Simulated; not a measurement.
# How the Voigt–Reuss–Hill bulk modulus of corundum (α-Al2O3) moves with the method

No measured value is used here.

| level (code) | value (GPa) | cell (Å³/atom) |
|---|---|---|
| LDA | 257 | 8.32 |
| PBE | [?] | 8.76 |
| PBEsol | 242 | 8.56 |
| r²SCAN | 256 | 8.49 |
| HSE06 | 258 | 8.46 |

Task: Fill in the missing entries.

Result: 
- PBE, value (GPa): 230

Each level is taken at its own relaxed cell. Cutoffs differ between the levels. The program's density-functional and Hartree–Fock values are scalar-relativistic unless marked +SOC, with PAW data made under PBE.
